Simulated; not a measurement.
**Pulling the pair apart**

The pair of CH₃F (SMILES CF, atoms 1–5) and CH₃Cl (SMILES CCl, atoms 6–10), both closed shells, in one local arrangement (a lower one may exist), relaxed at PBE0-D4/def2-TZVP:

```tsv
atom	x (Å)	y (Å)	z (Å)
C1	-0.3073	0.0034	-1.9787
F2	0.4139	-0.9685	-1.3097
H3	0.3467	0.4853	-2.7083
H4	-0.6681	0.7347	-1.2538
H5	-1.1485	-0.4718	-2.4872
C6	0.3562	-0.0788	1.9758
Cl7	-0.6305	1.3590	1.6283
H8	-0.1923	-0.7086	2.6721
H9	1.2929	0.2496	2.4199
H10	0.5369	-0.6042	1.0417
```

CH₃Cl is shifted rigidly along the line between the mean atom positions of the two fragments (negative: closer). Counterpoise interaction energies in kJ/mol. Program: an electronic-structure code. Basis: def2-TZVPPD. Cores are frozen in the correlated methods. B3LYP uses VWN-RPA correlation.

```tsv
shift (Å)	PBE0-D4	MP2	B3LYP-D4
-0.39	-4.4	-2.1	-3.9
-0.19	-9.1	-7.5	-8.9
0.00	-10.3	-9.1	-10.1
0.19	-9.9	-8.9	-9.5
0.46	-8.4	-7.5	-7.8
0.97	-5.4	-4.9	-4.8
1.93	-2.2	-2.1	-2.0
3.87	-0.6	-0.6	-0.6
```

(1) What does CCSD(T) give at these shifts? (An estimate is asked for; the value comes from the calculation.)

The T1 diagnostic stays at or below 0.010.

## Answers

(1) The calculation gives: -1.9, -7.5, -9.1, -8.9, -7.5, -4.9, -2.1, -0.6 kJ/mol. For zero shift, CCSD(T) at an estimated basis limit (MP2 extrapolated from triple and quadruple zeta, plus CCSD(T) − MP2 in triple zeta) gives -10.3 kJ/mol. These are counterpoise interaction energies, counted from the two frozen fragments.

For scale, one of the runs: CCSD(T)/def2-TZVPPD, 267 basis functions, launched by `dft run in.yaml --threads 4 --pin off --events-out ev --progress --plain --max-ram 9574MiB`. The run took 94 s on 4 CPU threads of an AMD EPYC 9B14 (shared host), with 6.8 GiB of host memory at its peak.
